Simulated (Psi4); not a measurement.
**C3H7Cl (1-chloropropane) at 4 levels**

Wanted: a comparison of 4 runs (B3LYP/6-31G*, CAM-B3LYP/6-31G*, M06-L/6-31G*, wB97X/6-31G*) of C3H7Cl (1-chloropropane). Input form: a Python script.

Program for the calculation: Psi4 1.11.

3 further runs of the same task are left out: 1 that didn't finish, 2 set aside as unsound or not needed.

## 1. Starting point

C3H7Cl has 11 atoms, charge 0, and is taken as a singlet. SMILES: `CCCCl`. The C3–H10 distance was set to 1.634 Å, away from the relaxed value. At this shape a bond of the SMILES string is far longer than usual.

Bond lengths: C1–C2 1.517 Å, C2–C3 1.511 Å, C3–Cl4 1.790 Å, C1–H5 1.091 Å, C1–H6 1.092 Å, C1–H7 1.094 Å, C2–H8 1.094 Å, C2–H9 1.097 Å, C3–H11 1.091 Å. Some angles: C1–C2–C3 114.0°, C2–C3–Cl4 112.2°, C1–C2–H8 110.4°, C1–C2–H9 109.9°, C3–C2–H8 109.0°, C3–C2–H9 106.7°, C2–C1–H5 111.0°, C2–C1–H6 111.0°, C2–C1–H7 111.1°, C2–C3–H11 111.6°. A long bond or contact: C3–H10 1.634 Å.

## 2. A single-point energy at B3LYP/6-31G(d) (spherical functions) (run 1)

calc.py

```python
import psi4

psi4.set_memory('1600 MB')
psi4.set_num_threads(1)
psi4.set_output_file('c3h7cl.out', False)

m = psi4.geometry("""
0 1
C     -1.060554     1.433557    -0.181004
C     -0.385454     0.182757     0.349996
C      0.724046    -0.338543    -0.534104
Cl     0.118546    -0.890143    -2.125404
H     -1.524954     1.245557    -1.150604
H     -1.837154     1.778857     0.504096
H     -0.339654     2.246257    -0.306804
H     -1.121254    -0.612243     0.502996
H      0.061746     0.387057     1.330396
H      1.471500    -1.627200     0.136700
H      1.466846     0.432757    -0.741704
symmetry c1
no_reorient
no_com
""")

options = {'basis': '6-31G*', 'reference': 'rks', 'puream': True, 'e_convergence': 1e-09, 'd_convergence': 1e-08, 'scf_type': 'pk', 'dft_radial_points': 99, 'dft_spherical_points': 590}
psi4.set_options(options)

e, wfn = psi4.energy("b3lyp", molecule=m, return_wfn=True)
psi4.oeprop(wfn, "QUADRUPOLE", "DIPOLE", "LOWDIN_CHARGES", title="B3LYP")
print(f'b3lyp energy: {e:.10f} Eh')
```

Run with:

```bash
$ python calc.py
```

c3h7cl.out:

```text
[...]
  Running in c1 symmetry.
[...]
  Nuclear repulsion =  161.242577494813418
[...]
  Multiplicity = 1
[...]
  Nalpha       = 21
  Nbeta        = 21
[...]
    Number of basis functions: 74
[...]
   @RKS iter   1:  -578.36305072349751   -2.84867e-01   9.75408e-03 ADIIS/DIIS
[...]
   @RKS iter  12:  -578.66119473405911    0.00000e+00   1.10843e-09 DIIS
[...]
    Orbital Energies [Eh]
    ---------------------
    Doubly Occupied:
       1A   -101.516371     2A    -10.274809     3A    -10.194901
       4A    -10.176169     5A     -9.448980     6A     -7.211995
       7A     -7.202398     8A     -7.202164     9A     -0.860974
      10A     -0.777802    11A     -0.671236    12A     -0.587189
      13A     -0.477152    14A     -0.445667    15A     -0.422335
      16A     -0.404499    17A     -0.366934    18A     -0.350079
      19A     -0.347824    20A     -0.297494    21A     -0.278079
[...]
  @RKS Final Energy:  -578.66119473405911
   => Energetics <=
    Nuclear Repulsion Energy =            161.2425774948134176
    One-Electron Energy =               -1113.6590554907561454
    Two-Electron Energy =                 411.7390210057364470
    DFT Exchange-Correlation Energy =     -37.9837377438528279
    Empirical Dispersion Energy =           0.0000000000000000
    VV10 Nonlocal Energy =                  0.0000000000000000
    Total Energy =                       -578.6611947340591087
[...]
 Multipole Moments:
 ------------------------------------------------------------------------------------
     Multipole            Electronic (a.u.)      Nuclear  (a.u.)        Total (a.u.)
 ------------------------------------------------------------------------------------
 L = 1.  Multiply by 2.5417464519 to convert [e a0] to [Debye]
 Dipole X            :          7.8200417           -7.8223588           -0.0023171
 Dipole Y            :          7.3039709           -6.8309121            0.4730588
 Dipole Z            :         72.5187571          -71.8992867            0.6194704
 Magnitude           :                                                    0.7794444
 L = 2.  Multiply by 1.3450342976 to convert [e a0^2] to [Debye ang]
 Quadrupole XX       :       -104.3674314           80.0576084          -24.3098230
 Quadrupole XY       :         71.0280399          -70.6682551            0.3597848
[...]
```

The script printed:

```text
b3lyp energy: -578.6611947341 Eh
```

It took 44 s on 1 thread of Intel Xeon at 2.50GHz (Skylake/Cascade Lake), shared host; peak memory 0.87 GiB.

## 3. Energy and gradient at CAM-B3LYP/6-31G(d) (spherical functions) (run 2)

job.py

```python
import psi4

psi4.set_memory('1600 MB')
psi4.set_num_threads(1)
psi4.set_output_file('c3h7cl.out', False)

geom = psi4.geometry("""
0 1
C     -2.00415660     2.70903011    -0.34204799
C     -0.72840249     0.34536068     0.66139658
C      1.36824864    -0.63975355    -1.00931028
Cl     0.22401947    -1.68212648    -4.01643146
H     -2.88174541     2.35376160    -2.17432644
H     -3.47171791     3.36155254     0.95260338
H     -0.64185304     4.24481054    -0.57977553
H     -2.11886298    -1.15697159     0.95052468
H      0.11668303     0.73143172     2.51408408
H      2.78073199    -3.07496235     0.25832556
H      2.77193721     0.81779221    -1.40161743
units au
symmetry c1
""")

psi4.set_options(dict(puream=True, e_convergence=1e-09, d_convergence=1e-08, scf_type='pk', dft_radial_points=99, dft_spherical_points=590))

e, wfn = psi4.gradient('cam-b3lyp/6-31G*', return_wfn=True)
print('gradient / Eh bohr^-1')
print(e.np.round(6))
print(f'energy = {wfn.energy():.10f} Eh')
```

Run with:

```bash
$ python job.py
```

c3h7cl.out, cut to the lines that bear on the results:

```text
[...]
  Running in c1 symmetry.
[...]
  Nuclear repulsion =  161.242577694208592
[...]
  Multiplicity = 1
[...]
  Nalpha       = 21
  Nbeta        = 21
[...]
    Number of basis functions: 74
[...]
   @RKS iter   1:  -578.39610662773453   -4.82733e-01   7.54567e-03 ADIIS/DIIS
[...]
   @RKS iter  11:  -578.57687280155142   -1.43245e-11   8.03843e-09 DIIS
[...]
    Orbital Energies [Eh]
    ---------------------
    Doubly Occupied:
       1A   -101.587270     2A    -10.349140     3A    -10.266510
       4A    -10.247445     5A     -9.520248     6A     -7.284405
       7A     -7.274647     8A     -7.274459     9A     -0.942885
      10A     -0.857701    11A     -0.748006    12A     -0.660575
      13A     -0.545730    14A     -0.513030    15A     -0.488377
      16A     -0.466917    17A     -0.428885    18A     -0.411492
      19A     -0.408453    20A     -0.358920    21A     -0.335976
[...]
  @RKS Final Energy:  -578.57687280155142
   => Energetics <=
    Nuclear Repulsion Energy =            161.2425776942085918
    One-Electron Energy =               -1113.6203099280112383
    Two-Electron Energy =                 408.8448195959418854
    DFT Exchange-Correlation Energy =     -35.0439601636905707
    Empirical Dispersion Energy =           0.0000000000000000
    VV10 Nonlocal Energy =                  0.0000000000000000
    Total Energy =                       -578.5768728015513034
[...]
 Multipole Moments:
[...]
  -Total Gradient:
     Atom            X                  Y                   Z
    ------   -----------------  -----------------  -----------------
       1       -0.000194735759    -0.003293759311     0.004365794099
       2       -0.003145544427     0.011194229541    -0.008952121896
       3       -0.030888438534     0.059711655506    -0.024214813048
       4       -0.002028827660     0.001558589120    -0.002543505505
       5        0.000848711105    -0.000278357810     0.000914337498
       6        0.000529363762     0.000230127823    -0.001442700448
       7       -0.000553162110    -0.001375013514     0.000197697439
       8        0.000610995223    -0.000031240512    -0.000189523790
       9        0.000105835881    -0.000104220228    -0.000082769632
      10        0.040429986579    -0.074636856516     0.035639247348
      11       -0.005719450561     0.007022707066    -0.003687318840
[...]
```

The script printed:

```text
gradient / Eh bohr^-1
[[-1.9500e-04 -3.2940e-03  4.3660e-03]
 [-3.1460e-03  1.1194e-02 -8.9520e-03]
 [-3.0888e-02  5.9712e-02 -2.4215e-02]
 [-2.0290e-03  1.5590e-03 -2.5440e-03]
 [ 8.4900e-04 -2.7800e-04  9.1400e-04]
 [ 5.2900e-04  2.3000e-04 -1.4430e-03]
 [-5.5300e-04 -1.3750e-03  1.9800e-04]
 [ 6.1100e-04 -3.1000e-05 -1.9000e-04]
 [ 1.0600e-04 -1.0400e-04 -8.3000e-05]
 [ 4.0430e-02 -7.4637e-02  3.5639e-02]
 [-5.7190e-03  7.0230e-03 -3.6870e-03]]
energy = -578.5768728016 Eh
```

Run time: 66 s. Hardware: 1 thread of Intel Xeon at 2.50GHz (Skylake/Cascade Lake), shared host; peak memory 0.9 GiB.

## 4. Energy and forces at M06-L/6-31G(d) (spherical functions) (run 3)

c3h7cl.xyz

```xyz
11
C3H7Cl
C     -1.060554     1.433557    -0.181004
C     -0.385454     0.182757     0.349996
C      0.724046    -0.338543    -0.534104
Cl     0.118546    -0.890143    -2.125404
H     -1.524954     1.245557    -1.150604
H     -1.837154     1.778857     0.504096
H     -0.339654     2.246257    -0.306804
H     -1.121254    -0.612243     0.502996
H      0.061746     0.387057     1.330396
H      1.471500    -1.627200     0.136700
H      1.466846     0.432757    -0.741704
```

run.py

```python
import psi4

psi4.set_memory('1600 MB')
psi4.set_num_threads(1)
psi4.set_output_file('psi4.out', False)

with open('c3h7cl.xyz') as f:
    atoms = ''.join(f.readlines()[2:])
mol = psi4.geometry('0 1\n' + atoms + 'symmetry c1\nno_reorient\nno_com')

psi4.set_options({
    'puream': True,
    'e_convergence': 1e-09,
    'd_convergence': 1e-08,
    'scf_type': 'pk',
    'dft_radial_points': 99,
    'dft_spherical_points': 590,
})

E, wfn = psi4.gradient('m06-l/6-31G*', return_wfn=True)
psi4.oeprop(wfn, 'MAYER_INDICES', 'WIBERG_LOWDIN_INDICES', 'DIPOLE')
print('gradient / Eh bohr^-1')
print(E.np.round(6))
print(f'energy = {wfn.energy():.10f} Eh')
```

Run with:

```bash
$ python run.py
```

psi4.out, cut to the lines that bear on the results:

```text
[...]
  Running in c1 symmetry.
[...]
  Nuclear repulsion =  161.242577494813418
[...]
  Multiplicity = 1
[...]
  Nalpha       = 21
  Nbeta        = 21
[...]
    Number of basis functions: 74
[...]
   @RKS iter   1:  -578.30875836430710   -2.73136e-01   9.84062e-03 DIIS/ADIIS
[...]
   @RKS iter  12:  -578.61636997676567   -1.03455e-11   9.29647e-09 DIIS
[...]
    Orbital Energies [Eh]
    ---------------------
    Doubly Occupied:
       1A   -101.162590     2A    -10.152720     3A    -10.074199
       4A    -10.056089     5A     -9.395463     6A     -7.105491
       7A     -7.094556     8A     -7.094273     9A     -0.825785
      10A     -0.744466    11A     -0.638438    12A     -0.552439
      13A     -0.442041    14A     -0.412976    15A     -0.390876
      16A     -0.374923    17A     -0.335696    18A     -0.321650
      19A     -0.317409    20A     -0.268984    21A     -0.253495
[...]
  @RKS Final Energy:  -578.61636997676567
   => Energetics <=
    Nuclear Repulsion Energy =            161.2425774948134176
    One-Electron Energy =               -1113.6538428793817275
    Two-Electron Energy =                 420.8389374184795315
    DFT Exchange-Correlation Energy =     -47.0440420106768542
    Empirical Dispersion Energy =           0.0000000000000000
    VV10 Nonlocal Energy =                  0.0000000000000000
    Total Energy =                       -578.6163699767656681
[...]
  -Total Gradient:
     Atom            X                  Y                   Z
    ------   -----------------  -----------------  -----------------
       1       -0.002838090695     0.001245041668     0.001926447450
       2       -0.003962705068     0.008555833084    -0.003013486112
       3       -0.024087749312     0.057344205598    -0.025527308834
       4       -0.001680070242     0.000204932673    -0.003510508094
       5        0.001344140618    -0.000006941855     0.002431853658
       6        0.001147544240    -0.000249252397    -0.001663158734
       7       -0.001037213677    -0.002231826889     0.000589303662
       8        0.001770575381     0.001170880014    -0.000907558581
       9       -0.000543647918     0.000022843077    -0.001558499624
      10        0.038008402497    -0.070818392605     0.033598714039
      11       -0.008078599921     0.004774737514    -0.002304187984
[...]
```

On the terminal:

```text
gradient / Eh bohr^-1
[[-2.8380e-03  1.2450e-03  1.9260e-03]
 [-3.9630e-03  8.5560e-03 -3.0130e-03]
 [-2.4088e-02  5.7344e-02 -2.5527e-02]
 [-1.6800e-03  2.0500e-04 -3.5110e-03]
 [ 1.3440e-03 -7.0000e-06  2.4320e-03]
 [ 1.1480e-03 -2.4900e-04 -1.6630e-03]
 [-1.0370e-03 -2.2320e-03  5.8900e-04]
 [ 1.7710e-03  1.1710e-03 -9.0800e-04]
 [-5.4400e-04  2.3000e-05 -1.5580e-03]
 [ 3.8008e-02 -7.0818e-02  3.3599e-02]
 [-8.0790e-03  4.7750e-03 -2.3040e-03]]
energy = -578.6163699768 Eh
```

Wall time 2.2 min (1 thread of Intel Xeon at 2.50GHz (Skylake/Cascade Lake), shared host); peak memory 1 GiB.

## 5. The energy at wB97X/6-31G(d) (spherical functions) (run 4)

calc.py

```python
import psi4

psi4.set_memory(1600000000)
psi4.set_num_threads(1)
psi4.core.set_output_file('output.dat', False)

molecule = psi4.geometry("""
0 1
C     -1.060554     1.433557    -0.181004
C     -0.385454     0.182757     0.349996
C      0.724046    -0.338543    -0.534104
Cl     0.118546    -0.890143    -2.125404
H     -1.524954     1.245557    -1.150604
H     -1.837154     1.778857     0.504096
H     -0.339654     2.246257    -0.306804
H     -1.121254    -0.612243     0.502996
H      0.061746     0.387057     1.330396
H      1.471500    -1.627200     0.136700
H      1.466846     0.432757    -0.741704
symmetry c1
no_reorient
no_com
""")

options = {'basis': '6-31G*', 'puream': True, 'e_convergence': 1e-09, 'd_convergence': 1e-08, 'scf_type': 'pk', 'dft_radial_points': 99, 'dft_spherical_points': 590}
psi4.set_options(options)

energy_value, wavefunction = psi4.energy("wb97x", molecule=molecule, return_wfn=True)
psi4.oeprop(wavefunction, "WIBERG_LOWDIN_INDICES", "MULLIKEN_CHARGES", "DIPOLE", title="WB97X")
print(f'total energy {energy_value:.8f} hartree = {energy_value * 27.211386:.5f} eV')
```

Run with:

```bash
$ python calc.py
```

output.dat:

```text
[...]
  Running in c1 symmetry.
[...]
  Nuclear repulsion =  161.242577494813418
[...]
  Multiplicity = 1
[...]
  Nalpha       = 21
  Nbeta        = 21
[...]
    Number of basis functions: 74
[...]
   @RKS iter   1:  -578.48944759152585   -6.08475e-01   5.94966e-03 DIIS/ADIIS
[...]
   @RKS iter  12:  -578.60748696524035   -2.04636e-12   3.10213e-09 DIIS
[...]
    Orbital Energies [Eh]
    ---------------------
    Doubly Occupied:
       1A   -101.484424     2A    -10.365023     3A    -10.278504
       4A    -10.259264     5A     -9.536105     6A     -7.298512
       7A     -7.288124     8A     -7.287936     9A     -0.992189
      10A     -0.907233    11A     -0.796857    12A     -0.707669
      13A     -0.589839    14A     -0.556698    15A     -0.531129
      16A     -0.508298    17A     -0.469308    18A     -0.452416
      19A     -0.448057    20A     -0.399744    21A     -0.375297
[...]
  @RKS Final Energy:  -578.60748696524035
   => Energetics <=
    Nuclear Repulsion Energy =            161.2425774948134176
    One-Electron Energy =               -1113.5909142316977523
    Two-Electron Energy =                 408.0199545556242242
    DFT Exchange-Correlation Energy =     -34.2791047839802161
    Empirical Dispersion Energy =           0.0000000000000000
    VV10 Nonlocal Energy =                  0.0000000000000000
    Total Energy =                       -578.6074869652403549
[...]
 Multipole Moments:
 ------------------------------------------------------------------------------------
     Multipole            Electronic (a.u.)      Nuclear  (a.u.)        Total (a.u.)
 ------------------------------------------------------------------------------------
 L = 1.  Multiply by 2.5417464519 to convert [e a0] to [Debye]
 Dipole X            :          7.8466058           -7.8223588            0.0242470
 Dipole Y            :          7.2921785           -6.8309121            0.4612664
 Dipole Z            :         72.5622028          -71.8992867            0.6629160
 Magnitude           :                                                    0.8079680
[...]
  Mulliken Charges: (a.u.)
   Center  Symbol    Alpha    Beta     Spin     Total
       1     C     3.24419  3.24419  0.00000 -0.48838
       2     C     3.14514  3.14514  0.00000 -0.29028
       3     C     3.14339  3.14339  0.00000 -0.28679
       4    CL     8.53254  8.53254  0.00000 -0.06508
       5     H     0.40744  0.40744  0.00000  0.18512
       6     H     0.41360  0.41360  0.00000  0.17281
       7     H     0.42041  0.42041  0.00000  0.15918
       8     H     0.40945  0.40945  0.00000  0.18109
       9     H     0.41365  0.41365  0.00000  0.17270
      10     H     0.47347  0.47347  0.00000  0.05305
      11     H     0.39671  0.39671  0.00000  0.20658
[...]
```

The script printed:

```text
total energy -578.60748697 hartree = -15744.71167 eV
```

It took 62 s on 1 thread of Intel Xeon at 2.50GHz (Skylake/Cascade Lake), shared host; peak memory 0.9 GiB.

## 6. All runs side by side

```
run                                   level      task  energy (Eh)  dipole moment (D)  HOMO energy (eV)  LUMO energy (eV)  wall time
  1      B3LYP/6-31G* (spherical functions)    energy  -578.661195               1.98             -7.57             -0.49       44 s
  2  CAM-B3LYP/6-31G* (spherical functions)  gradient  -578.576873               2.01             -9.14              0.96       66 s
  3      M06-L/6-31G* (spherical functions)  gradient  -578.616370               2.06             -6.90             -1.09    2.2 min
  4      wB97X/6-31G* (spherical functions)    energy  -578.607487               2.05            -10.21              2.01       62 s
```

## 7. What came out

| quantity | value |
| --- | --- |
| run 4: total energy | -578.60749 Eh |
| run 4: dipole moment | 2.05 D |
| run 4: HOMO energy | -10.21 eV |
| run 4: LUMO energy | 2.01 eV |
| run 4: HOMO–LUMO gap | 12.22 eV |

In words: The dipole moment (its size) runs from 1.98 D (B3LYP/6-31G*) to 2.06 D (M06-L/6-31G*). The HOMO–LUMO gap runs from 5.81 eV (M06-L/6-31G*) to 12.22 eV (wB97X/6-31G*). Totals of different functionals can't be ranked against each other. All runs together took 5.1 min, the longest 2.2 min.
